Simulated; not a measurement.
The input, for the program:

```yaml
crystal:
  periodic: [false, false, false]
  atoms:
    - {symbol: Ge, position_ang: [0.000000, -0.119118, 1.424328]}
    - {symbol: P, position_ang: [0.000000, 0.557898, -0.721905]}
    - {symbol: P, position_ang: [0.000000, -0.342056, -2.586585]}
    - {symbol: H, position_ang: [0.000000, 1.951740, -0.979040]}
basis:
  gaussian: {orbitals: 6-31G}
total_charge: 1
magnetization: {spin_polarized: false, initial_magnetization: 4}
correlation: {method: fic_mrcisd_q, electrons: outside_noble_gas, active_space: {window: {electrons: 6, orbitals: 6}, states: [{multiplicity: 6, weights: [0]}]}}
scf: {lower_state_search: light}
```

```sh
$ dft run in.yaml --threads 1 --pin off --events-out ev --progress --plain --max-ram 2393MiB
```

Q: One thing in this input was set wrong on purpose, beside settings that are merely unusual. What is the gravest fault, and what does the program do?

A: Impossible set of states or weights. How the run ends: refused.
```
Error: set 0 asks for 1 states and needs as many positive weights; it has [0.0]
```

Timing: the run behind this (4 atoms in its input) lasted 0.03 s of wall time on one thread of Arm Neoverse V2. The host was shared with other jobs. The program was a development build.
